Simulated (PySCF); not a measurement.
A series of derivatives of pyridine

Parent skeleton `[cH:1]1[cH:2][cH:3][n:4][cH:5][cH:6]1`; one hydrogen on atom 1 is replaced by X. Hydrogens on one atom are averaged.

Theory: shieldings: GIAO PBE0/pcSseg-1, geometry: GFN2-xTB, in PySCF (relativity neglected, in vacuum, fast rotation and ring inversion assumed for equivalent nuclei, a single conformation).

Scale: TMS for ¹³C (σ = 186.93 ppm), ¹H (σ = 31.72 ppm); ¹⁵N (σ = 267.73 ppm) vs NH3 (reference shieldings calculated alike).

Parent (X = H): C1 141.4, C2/C6 128.5, C3/C5 156.1, N4 361.9, H(C2)/H(C6) 7.42, H(C3)/H(C5) 9.00 ppm. Effects are Δδ = δ(X) − δ(H), positive for deshielding.

Known members:
```csv
X,C1,C2/C6,C3/C5,N4,H(C2)/H(C6),H(C3)/H(C5)
CH=NMe,+3.7,-1.6,+0.3,+2.5,-0.23,+0.12
4-pyridyl,+12.7,-1.4,+0.6,-1.5,+0.13,+0.14
SSiH3,+13.0,-1.2,-1.0,-16.9,-0.25,-0.25
OCH3,+31.4,-15.2,+0.5,-24.7,-0.63,-0.21
C2F5,+3.6,-1.7,+0.1,+9.2,+0.35,+0.24
```

Four more derivatives gave (Δδ, ppm):
| compound | C1 | C2/C6 | C3/C5 | N4 | H(C2)/H(C6) | H(C3)/H(C5) |
| --- | --- | --- | --- | --- | --- | --- |
| 1 | +13.9 | -3.7 | +0.0 | -2.7 | -0.08 | -0.05 |
| 2 | +30.2 | -6.6 | -0.1 | +3.6 | +0.20 | +0.14 |
| 3 | +24.2 | -9.1 | +1.4 | -3.7 | +0.60 | +0.04 |
| 4 | +4.2 | -0.5 | +1.3 | +21.5 | +0.43 | +0.34 |

Their substituents are CHO, OCHO, SOCH3, isopropenyl. Which is which?

## Answers

1: X = isopropenyl (C=C(C)c1ccncc1); 2: X = SOCH3 (C[S@@](=O)c1ccncc1); 3: X = OCHO (O=COc1ccncc1); 4: X = CHO (O=Cc1ccncc1).

Experimental scales use liquid or dissolved standards, which lie at an offset from isolated NH3 (liquid NH3: subtract about 20 ppm). Unscaled 15N shifts of sp2 nitrogen come out 20 to 40 ppm too high even then.

Cost: 10 timed runs behind this (PBE0/pcSseg-1 NMR shielding; inputs of 11 to 20 atoms) took 8 to 60 s of wall time each (median 25 s), on one thread (processor not recorded).
